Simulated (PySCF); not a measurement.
Intended: C2H7N, triplet, at the geometry of the source list (a higher spin typed on purpose: for a closed-shell molecule this is an excited state), BHANDHLYP/6-31G (PySCF).

PySCF was given this input:
```python
from pyscf import gto, scf, dft

mol = gto.M(
    atom='''
C     1.04690000    0.47420000   -0.02310000
C    -0.08440000   -0.53690000   -0.15580000
N    -1.36830000    0.14150000   -0.05070000
H     2.00860000   -0.01540000   -0.15110000
H     0.93950000    1.25090000   -0.77570000
H     1.02360000    0.94200000    0.96030000
H     0.04840000   -1.33170000    0.59900000
H    -0.04560000   -1.00550000   -1.14360000
H    -2.12820000   -0.52960000   -0.10670000
H    -1.44060000    0.61050000    0.84750000
''',
    basis='6-31g',
    spin=2,
    verbose=4,
)

mf = dft.UKS(mol)
mf.xc = '0.5*HF + 0.5*B88 + LYP'
mf.kernel()
```

What the program printed (banner, timings and long lists left out):

```
[INPUT]  6 H      1.023600000000   0.942000000000   0.960300000000 AA    1.934323661105   1.780122009340   1.814703997420 Bohr   0.0
[INPUT]  7 H      0.048400000000  -1.331700000000   0.599000000000 AA    0.091462744429  -2.516548280083   1.131945948614 Bohr   0.0
[INPUT]  8 H     -0.045600000000  -1.005500000000  -1.143600000000 AA   -0.086171511280  -1.900119618250  -2.161090796053 Bohr   0.0
[INPUT]  9 H     -2.128200000000  -0.529600000000  -0.106700000000 AA   -4.021715138299  -1.000798955570  -0.201633777491 Bohr   0.0
[INPUT] 10 H     -1.440600000000   0.610500000000   0.847500000000 AA   -2.722339455048   1.153677799047   1.601542890569 Bohr   0.0

nuclear repulsion = 83.2328339154683
number of shells = 29
number of NR pGTOs = 94
number of NR cGTOs = 41
basis = 6-31g
ecp = {}

******** <class 'pyscf.dft.uks.UKS'> ********
method = UKS
initial guess = minao
damping factor = 0
level_shift factor = 0
DIIS = <class 'pyscf.scf.diis.CDIIS'>
diis_start_cycle = 1
diis_space = 8
diis_damp = 0
SCF conv_tol = 1e-09
SCF conv_tol_grad = None
SCF max_cycles = 50
direct_scf = True
direct_scf_tol = 1e-13
number electrons alpha = 14  beta = 12
XC library pyscf.dft.libxc version 7.1.2
    S. Lehtola, C. Steigemann, M. J. T. Oliveira, and M. A. L. Marques,  SoftwareX 7, 1–5 (2018)
XC functionals = 0.5*HF + 0.5*B88 + LYP
Traceback (most recent call last):
  File "input.py", line 23, in <module>
  File "<string>", line 2, in kernel
  File "site-packages/pyscf/scf/hf.py", line 2089, in scf
  File "site-packages/pyscf/dft/uks.py", line 184, in dump_flags
  File "site-packages/pyscf/dft/rks.py", line 367, in dump_flags
  File "site-packages/pyscf/dft/libxc.py", line 301, in xc_reference
  File "site-packages/pyscf/dft/libxc.py", line 1435, in _get_xc
  File "site-packages/pyscf/dft/libxc.py", line 1426, in _get_system_xc
  File "site-packages/pyscf/dft/libxc.py", line 1279, in __init__
  File "site-packages/pyscf/dft/libxc.py", line 686, in parse_xc
  File "site-packages/pyscf/dft/libxc.py", line 637, in parse_token
KeyError: "LibXCFunctional: name 'LYP' not found."
```

### Question
Why isn't this the intended calculation, and what should change?

### Answer
The text has no comma between exchange and correlation. The program stops before any SCF cycle: `KeyError: "LibXCFunctional: name 'LYP' not found."`. Mend: '0.5*HF + 0.5*B88, LYP'.
```diff
 mf = dft.UKS(mol)
-mf.xc = '0.5*HF + 0.5*B88 + LYP'
+mf.xc = 'bhandhlyp'
 mf.kernel()
```
The mended run converges to -134.77807 Eh.
